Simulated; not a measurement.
Reactions of `NC1(N)CC1`.

Gas-phase electronic energies from the program, PBE0-D4/def2-TZVP geometries. CCSD(T)/CBS adds triple-zeta CCSD(T) − MP2 to the extrapolated MP2 energy (def2 sets, frozen cores). This one scheme is used for every species, atoms too. For atomizations the MP2-based limit and the directly extrapolated one differ by several kJ/mol either way, and by 10 to 25 for some Ge, Se and Sn compounds, so smaller differences from it don't rank the levels. Open shells (•) are unrestricted, without spin–orbit coupling. Spin–orbit coupling would lower the free atoms: a little for C. Each species was taken in one conformer, which may not be the lowest.

```
                             reaction  HF/CBS(def2) (kJ/mol)
             `NC1(N)CC1` → `CCC(=N)N`                   -116
             `NC1(N)CC1` → `C/N=C/NC`                    -56
`NC1(N)CC1` + H–F → `NC1(F)CC1` + NH₃                    -23
    `NC1(N)CC1` + H₂ → `NC1CC1` + NH₃                    -93
     `NC1(N)CC1` → 3 C• + 8 H• + 2 N•                   3491
```

(1) Give the CCSD(T)/CBS values in the same order. (An estimate is asked.)

Largest T1 diagnostic: 0.012, for `C/N=C/NC`.

Results:

(1) Computed: -99, -33, -2, -75, 4985 kJ/mol.

Wall times of runs on species here (2 to 13 atoms): PBE0-D4/def2-TZVP relaxation (8 runs), 0.15 to 39 s each; PBE0-D4/def2-TZVP vibrational analysis (6 runs), 0.15 s to 3.6 min each. They ran on 2 to 4 threads of various AMD EPYC, Arm Neoverse and Intel Xeon processors (where recorded). Some hosts were shared, and the program was a development build.
